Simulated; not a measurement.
Rock-salt ZrC was calculated with HSE06 (PAW).

Settings: plane-wave cutoff 520 eV, 12×12×12 k mesh, Fermi–Dirac smearing of the program's default width, scalar-relativistic PAW data made under PBE.

Computed at the level's own relaxed cell.

Hill averages of the elastic tensor: K = 237.5 GPa, G = 183.3 GPa. Volume 12.901 Å³/atom, mean atomic mass 51.617 u.

**Question.** Work out the density, the sound velocities of a polycrystal and the elastic Debye temperature, and Pugh's ratio at this level.

**Answer.** ρ = 1.66054 × 51.617/12.901 = 6.644 g/cm³. v_l = √[(K + 4G/3)/ρ] = 8.517 km/s and v_t = √(G/ρ) = 5.253 km/s. The mean follows from 3/v_m³ = 1/v_l³ + 2/v_t³: v_m = 5.795 km/s. Θ_D = (ħ/k_B) v_m (6π²/V)^(1/3) = 76.38 K Å s/km × 5.795 × 1.6619 Å⁻¹ = 736 K, counting all atoms of the cell. K/G = 1.30, to be set beside Pugh's rough bound of 1.75 between brittle and ductile metals.

Note: hybrids on metals are sensitive to the k mesh.
